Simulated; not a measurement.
Born–Oppenheimer molecular dynamics of CH6BCl (9 atoms, charge 0, multiplicity 1). It starts at the highest image of a converged band, a first-order saddle point between two minima.

Method: RKS PBE/def2-SVP.

```json
{"ensemble": "NVE (velocity Verlet)", "time step": "0.5 fs", "steps asked": "200", "starting velocities drawn for": "300 K", "seed": "5666"}
```

First frame:

```xyz
9
Properties=species:S:1:pos:R:3
B -0.042 -0.293 0.270
C -0.013 0.069 1.918
H -0.942 -0.065 2.508
H 0.867 -0.235 2.519
H 0.092 1.163 1.740
H 1.040 -0.131 -0.251
H -1.077 0.057 -0.254
Cl -0.231 -2.441 0.361
H -0.128 -1.312 1.349
```

(1) What does the run give?

(2) What happens to the structure?

(3) How do temperature and energy run in time?

Results:

(1) All steps were run.

```yaml
steps_done: 200
time_covered: 100 fs
mean_temperature_over_the_second_half: 1420 K
spread_of_the_potential_energy_over_the_second_half: 11.9 meV per atom
mean_potential_energy_of_the_second_half_above_the_start: -112.5 meV per atom
```

The conserved energy stayed within 0.18 meV per atom of its start (net change 0.098 meV per atom), so the integration is sound. The kinetic energy rose, since the run started high on the potential surface and went downhill. It ends in pieces (BClH2 + CH4), so much of that is their flight and rotation, not heat. A run of 0.1 ps of so small a system gives no equilibrium averages. The orbitals stay closed-shell, which can raise the energy where a bond breaks towards radicals; this wasn't checked here.

(2) Between its relaxed ends the band would form B1–Cl8, C2–H9 and break B1–C2, Cl8–H9. These pairs go: B1–Cl8 2.16 → 1.90 Å, C2–H9 1.50 → 1.16 Å, B1–C2 1.69 → 4.91 Å, Cl8–H9 1.50 → 5.67 Å. In the last frame they stand as after the step (other bonds may differ from the relaxed reactants and products). It ends as BClH2 + CH4. Pairs count as bonded within 1.25 times the sum of covalent radii (0.12 Å more for H–H). The details hang on the random start.

(3) 
| time (fs) | T (K) | potential energy less start (eV) | conserved less start (meV/atom) |
| --- | --- | --- | --- |
| 0 | 300 | 0.000 | 0.00 |
| 5 | 181 | 0.108 | 0.06 |
| 10 | 192 | 0.098 | 0.07 |
| 15 | 165 | 0.123 | 0.11 |
| 20 | 326 | -0.023 | 0.08 |
| 25 | 546 | -0.222 | 0.12 |
| 30 | 808 | -0.458 | 0.13 |
| 35 | 1053 | -0.681 | 0.08 |
| 40 | 940 | -0.578 | 0.09 |
| 45 | 1134 | -0.754 | 0.07 |
| 50 | 1542 | -1.124 | -0.03 |
| 55 | 1478 | -1.065 | 0.01 |
| 60 | 1357 | -0.957 | 0.00 |
| 65 | 1240 | -0.850 | 0.03 |
| 70 | 1423 | -1.016 | 0.01 |
| 75 | 1614 | -1.189 | -0.01 |
| 80 | 1454 | -1.044 | 0.06 |
| 85 | 1232 | -0.842 | 0.13 |
| 90 | 1454 | -1.044 | 0.10 |
| 95 | 1513 | -1.096 | 0.11 |
| 100 | 1355 | -0.954 | 0.10 |

Run time: 5.2 min on 1 thread of Arm Neoverse V2, with other jobs on the host, peak memory 0.14 GiB.
